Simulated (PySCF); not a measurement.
Isomers of C3H5N3, one conformer each. Method: core-valence-separated Tamm–Dancoff BHandHLYP/aug-pcX-1 (pcseg-1 on H) in PySCF, non-relativistic, gas phase, PBE0-D3(BJ)/def2-SVP geometry. Absolute energies from this functional tend to lie a few eV below measured edges; no shift was applied.

P. `[nH]1cc(N)cn1`
Q. `c1c([nH]nn1)C`

Main lines, eV (oscillator strength):
1. C K: 284.3 (0.054), 284.4 (0.073), 286.1 (0.016), 286.4 (0.014), 286.6 (0.034); N K: 397.3 (0.062), 398.0 (0.065), 400.1 (0.042), 401.6 (0.023), 402.2 (0.009)
2. C K: 284.1 (0.052), 284.4 (0.055), 285.0 (0.071), 286.2 (0.018), 286.3 (0.014); N K: 397.7 (0.060), 399.6 (0.010), 400.2 (0.041), 400.5 (0.034), 401.4 (0.020)
Listed: the first five lines at most of each edge with a tenth or more of its strongest line's intensity; roots within 0.03 eV on the same or equivalent atoms are summed. Only the lowest roots were sought, and the top ones are left out.

Q: Which spectrum belongs to which isomer?

A: 1 = Q, 2 = P.
- P: first C line listed at 284.1 eV, hole on the aromatic CH next to a ring nitrogen (1s→π*); first N line listed at 397.7 eV, hole on the pyridine-type nitrogen.
- Q: first C line listed at 284.3 eV, hole on the substituted aromatic carbon (1s→π*); first N line listed at 397.3 eV, hole on the pyridine-type nitrogen.

Q: What are the ground-state energies of the isomers at BHandHLYP/aug-pcX-1 (pcseg-1 on H), relative to the lowest?

A: P 0.0, Q 25.7 kJ/mol (electronic energies on these geometries, no dispersion or zero-point terms).

Run times: of two timed runs behind this (inputs of 11 atoms), the shorter took 13 s of wall time and the longer 17 s, on one thread of Arm Neoverse V1 (where recorded). Some hosts were shared with other jobs.
